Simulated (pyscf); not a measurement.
HO–Sn(OH)(OH)–OH + HF → H₂O + HO–Sn(OH)(OH)–F, a four-centre exchange (singlet surface; O–Sn, F–H broken, H–O, F–Sn formed). Single points on ωB97X-D3(BJ)/def2-SVP structures (PySCF, gas phase). Energies in eV from the separated reactants.

Small-basis levels: PySCF, no dispersion term, spherical d functions. AM1 to PM7: differences of heats of formation from MOPAC. Cost: rough CPU time at the saddle relative to B3LYP/6-31G*+LANL2DZ, from one job on a shared machine.

| level | barrier | reaction energy | cost |
|---|---|---|---|
| HF/6-31G*+LANL2DZ | -0.09 | -0.55 | 0.1 |
| SVWN5/6-31G*+LANL2DZ | -1.42 | -0.49 | 1 |
| PBE/6-31G*+LANL2DZ | -0.92 | -0.56 | 2 |
| B3LYP/6-311+G**+LANL2DZ | -0.18 | -0.37 | 1 |
| AM1 | 0.56 | -0.54 | – |
| PM3 | 1.63 | +0.25 | – |
| PM7 | 0.76 | -0.28 | – |
| ωB97M-D3(BJ)/def2-TZVP | -0.27 | -0.31 | – |

Against the last row the barrier runs from -1.15 (SVWN5/6-31G*+LANL2DZ) to +1.90 eV (PM3). ωB97M-D3(BJ)/def2-TZVP has limits of its own. On the reactant side the descent ends in a bound adduct, 0.50 eV under the separated species and 0.20 eV under the saddle at ωB97X-D3(BJ)/def2-TZVP. On the product side the descent ends in an adduct with a O–Sn contact, 0.72 eV under the separated products and 0.72 eV under the saddle at ωB97X-D3(BJ)/def2-TZVP. At ωB97M-D3(BJ) the saddle lies under the separated reactants, which points to a path from their complex (located at ωB97X-D3(BJ) alone). What is counted as broken (O–Sn) persists as a longer contact in the product adduct; parting that adduct is a step of its own. One saddle was located; it need not be the lowest between these sides. Tin carries the def2 core potential at the def2 levels and the LANL2DZ one at the small-basis levels, without spin-orbit coupling.
